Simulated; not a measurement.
**Molecular dynamics of CH7Al**

Input file:

```yaml
crystal:
  periodic: [false, false, false]
  atoms:
    - { symbol: Al, position_ang: [-0.7055, 0.0764, -1.0125] }
    - { symbol: C, position_ang: [0.5544, -0.326, 0.8543] }
    - { symbol: H, position_ang: [-0.0881, -0.4323, -2.3296] }
    - { symbol: H, position_ang: [-2.2293, -0.1002, -0.87] }
    - { symbol: H, position_ang: [0.2661, 0.8873, 0.2115] }
    - { symbol: H, position_ang: [0.0712, 1.7499, -0.2376] }
    - { symbol: H, position_ang: [0.2396, -0.128, 1.8812] }
    - { symbol: H, position_ang: [1.6463, -0.3508, 0.8428] }
    - { symbol: H, position_ang: [0.2452, -1.3762, 0.6599] }
magnetization:
  spin_polarized: true
basis:
  gaussian: { orbitals: def2-SVP }
hamiltonian:
  xc: pbe
  dispersion: d4
md:
  timestep: 0.5
  n_steps: 150
  ensemble: nve
  temperature: 100.0
  initial_velocities: maxwell_boltzmann
  seed: 183364
```

Launched with:

```bash
$ dft run input.yaml --threads 1 --pin off --max-ram 2048MiB --backend cpu --events-out ev --progress --plain --runs-dir out
```

It starts from a rough guess of a transition structure, not a stationary point.

Output, in part (step lines, the closing report, with atoms numbered from 0):

```
md step     0: t =     0.00 fs  T =   100.0 K  F+E_penalty+E_count = -7736.82726466 eV  E_kin = 0.090482 eV  conserved = -7736.73678267 eV  (26 SCF iters)
md step     1: t =     0.50 fs  T =   102.7 K  F+E_penalty+E_count = -7736.82973148 eV  E_kin = 0.092948 eV  conserved = -7736.73678395 eV  (31 SCF iters)
md step     2: t =     1.00 fs  T =   117.5 K  F+E_penalty+E_count = -7736.84317883 eV  E_kin = 0.106338 eV  conserved = -7736.73684072 eV  (31 SCF iters)
md step     3: t =     1.50 fs  T =   143.3 K  F+E_penalty+E_count = -7736.86665629 eV  E_kin = 0.129697 eV  conserved = -7736.73695933 eV  (30 SCF iters)
md step     4: t =     2.00 fs  T =   178.0 K  F+E_penalty+E_count = -7736.89821779 eV  E_kin = 0.161092 eV  conserved = -7736.73712531 eV  (29 SCF iters)
md step     5: t =     2.50 fs  T =   218.7 K  F+E_penalty+E_count = -7736.93515832 eV  E_kin = 0.197856 eV  conserved = -7736.73730236 eV  (29 SCF iters)
md step     6: t =     3.00 fs  T =   262.1 K  F+E_penalty+E_count = -7736.97457730 eV  E_kin = 0.237132 eV  conserved = -7736.73744532 eV  (29 SCF iters)
md step     7: t =     3.50 fs  T =   305.7 K  F+E_penalty+E_count = -7737.01408324 eV  E_kin = 0.276566 eV  conserved = -7736.73751688 eV  (29 SCF iters)
[... lines left out ...]
Total energy: -7737.92859513 eV, -284.3636309148 hartree
Atom 0 at    -1.107236     0.279613    -1.552573 Å, force     0.829073     0.498310    -0.122084 eV/Å
Atom 1 at     1.284049    -0.607490     1.823778 Å, force     0.990090     0.827985     0.066413 eV/Å
Atom 2 at    -0.401828    -1.099236    -1.850318 Å, force     0.472719    -0.101359    -0.855010 eV/Å
Atom 3 at    -1.861758    -0.198972    -0.303575 Å, force    -0.994494     0.395021     0.877757 eV/Å
Atom 4 at     1.530636     0.264765     2.542531 Å, force    -0.280274    -0.978983    -0.945317 eV/Å
Atom 5 at    -0.794473     1.825521    -2.096552 Å, force    -0.283364    -0.803502     0.135375 eV/Å
Atom 6 at     0.170094    -0.652897     1.686726 Å, force     0.596361    -0.232953     0.059257 eV/Å
Atom 7 at     1.745924    -1.539494     2.261728 Å, force    -0.632477     0.426331    -0.215297 eV/Å
Atom 8 at     1.821586    -0.435331     0.822029 Å, force    -0.697634    -0.030850     0.998907 eV/Å
Dipole moment:    -0.070467     0.100455    -0.110010 e Å
```

The steps, from the saved trajectory:

| time (fs) | T (K) | potential energy less start (eV) | conserved less start (meV/atom) |
| --- | --- | --- | --- |
| 0.0 | 100 | 0.000 | 0.00 |
| 2.5 | 219 | -0.108 | -0.06 |
| 5.0 | 431 | -0.300 | -0.05 |
| 7.5 | 738 | -0.577 | -0.02 |
| 10.0 | 1155 | -0.958 | -0.32 |
| 12.5 | 1105 | -0.909 | -0.01 |
| 15.0 | 1204 | -1.001 | -0.19 |
| 17.5 | 1282 | -1.070 | -0.06 |
| 20.0 | 1500 | -1.269 | -0.21 |
| 22.5 | 1438 | -1.212 | -0.12 |
| 25.0 | 1337 | -1.120 | -0.08 |
| 27.5 | 1349 | -1.132 | -0.15 |
| 30.0 | 1235 | -1.029 | -0.17 |
| 32.5 | 1020 | -0.833 | -0.10 |
| 35.0 | 985 | -0.801 | -0.02 |
| 37.5 | 1274 | -1.064 | -0.24 |
| 40.0 | 1287 | -1.075 | -0.09 |
| 42.5 | 1327 | -1.111 | -0.09 |
| 45.0 | 1430 | -1.204 | -0.14 |
| 47.5 | 1488 | -1.257 | -0.17 |
| 50.0 | 1367 | -1.148 | -0.16 |
| 52.5 | 1199 | -0.995 | -0.02 |
| 55.0 | 1340 | -1.124 | -0.24 |
| 57.5 | 1248 | -1.039 | -0.04 |
| 60.0 | 1271 | -1.060 | -0.14 |
| 62.5 | 1314 | -1.099 | -0.03 |
| 65.0 | 1581 | -1.341 | -0.16 |
| 67.5 | 1665 | -1.418 | -0.25 |
| 70.0 | 1435 | -1.208 | -0.03 |
| 72.5 | 1447 | -1.220 | -0.20 |
| 75.0 | 1316 | -1.101 | -0.10 |

All steps were run. The conserved energy stayed within 0.34 meV per atom of its start (net change -0.096 meV per atom), so the integration is sound. The system heated up, since it started high on the potential surface and ran downhill. A run of 0.075 ps of so small a system gives no equilibrium averages. The orbitals stay closed-shell, which can raise the energy where a bond breaks towards radicals; this wasn't checked here.

The step under study would form Al1–H6, C2–H5 and break Al1–C2, H5–H6. These pairs go: Al1–H6 2.00 → 1.67 Å, C2–H5 1.40 → 1.16 Å, Al1–C2 2.29 → 4.23 Å, H5–H6 0.99 → 5.42 Å. In the last frame they stand as after the step (other bonds may differ from the relaxed reactants and products). Also parted: Al1–H5 1.76 → 4.87 Å. It ends as AlH3 + CH4. Pairs count as bonded within 1.25 times the sum of covalent radii (0.12 Å more for H–H).

Last frame:

```xyz
9
Properties=species:S:1:pos:R:3
Al -1.107 0.280 -1.553
C 1.284 -0.608 1.824
H -0.402 -1.099 -1.850
H -1.862 -0.199 -0.304
H 1.531 0.265 2.542
H -0.794 1.825 -2.097
H 0.170 -0.653 1.687
H 1.746 -1.540 2.262
H 1.822 -0.435 0.822
```

Time of the run: 3.2 min on 1 thread of Intel(R) Xeon(R) 6975P-C (Granite Rapids), with other jobs on the host, peak memory 0.16 GiB.
